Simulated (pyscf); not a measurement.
`[Cl][Nb]([Cl])([Cl])([Cl])[Cl]` + `[FH]` → `[ClH]` + `[F][Nb]([Cl])([Cl])([Cl])[Cl]` (four-centre exchange; singlet surface; Cl–Nb, F–H broken, Cl–H, F–Nb formed). Optimised with ωB97X-D3(BJ)/def2-SVP in PySCF. Energies in kcal/mol from the separated reactants.

```json
[
 {"level": "ωB97X-D3(BJ)/def2-TZVP", "barrier": "2.3", "reaction energy": "-3.8"},
 {"level": "PBE/def2-TZVP", "barrier": "0.9", "reaction energy": "-6.6"},
 {"level": "r²SCAN/def2-TZVP", "barrier": "[?]", "reaction energy": "[?]"},
 {"level": "M06-2X/def2-TZVP", "barrier": "3.1", "reaction energy": "-4.2"},
 {"level": "ωB97M-D3(BJ)/def2-TZVP", "barrier": "[?]", "reaction energy": "-7.4"},
 {"level": "HF/def2-TZVP", "barrier": "17.3", "reaction energy": "-8.9"}
]
```

**Question.** Some entries are withheld; supply them.

**Answer.** 
- r²SCAN/def2-TZVP, barrier: -0.7
- r²SCAN/def2-TZVP, reaction energy: -7.0
- ωB97M-D3(BJ)/def2-TZVP, barrier: 2.6

On the reactant side the descent ends in an adduct with a F–Nb contact, 7.5 kcal/mol under the separated species and 9.8 kcal/mol under the saddle at ωB97X-D3(BJ)/def2-TZVP. On the product side the descent ends in an adduct with a Cl–Nb contact, 6.7 kcal/mol under the separated species and 12.8 kcal/mol under the saddle at ωB97X-D3(BJ)/def2-TZVP. At r²SCAN the saddle lies under the separated reactants, which points to a path from their complex (located at ωB97X-D3(BJ) alone). What is counted as formed (F–Nb) is already present as a longer contact in the reactant adduct; forming that adduct is a step of its own. What is counted as broken (Cl–Nb) persists as a longer contact in the product adduct; parting that adduct is a step of its own. This is the saddle that the search found; another between the same sides may lie lower. Elements past Kr carry the def2 core potentials, without spin-orbit coupling.
